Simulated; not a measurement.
The multiplicity was assumed; other spin states weren't computed.

# H12O6Ti (charge +3) (charge 3, multiplicity 2)

Calculation: PBE-D3(BJ)/def2-TZVP // r2SCAN-D4/def2-SVP run with an electronic-structure code.

```
Property                                                      Value
-------------------------------------  ----------------------------
highest occupied spin orbital                             -17.97 eV
charge on the central atom (Mulliken)                        1.09 e
total energy                                          -1306.6071 Ha
cost                                   very roughly 30 core-seconds
```

```xyz
19

Ti     0.0001    -0.0002    -0.0001
O      2.0669    -0.0257     0.0160
H      2.6357    -0.7658     0.3172
H      2.6845     0.6940    -0.2336
O     -2.0666     0.0251    -0.0164
H     -2.6356     0.7657    -0.3165
H     -2.6842    -0.6940     0.2349
O     -0.0361     2.0666     0.0013
H      0.1916     2.6779    -0.7309
H     -0.3265     2.6414     0.7412
O      0.0365    -2.0670    -0.0013
H      0.3267    -2.6420    -0.7412
H     -0.1921    -2.6782     0.7307
O      0.0464     0.0609     2.0653
H      0.7955     0.3662     2.6201
H     -0.6704    -0.1656     2.6951
O     -0.0461    -0.0615    -2.0655
H      0.6700     0.1667    -2.6954
H     -0.7961    -0.3643    -2.6205
```
Charge +3, spin multiplicity 2.
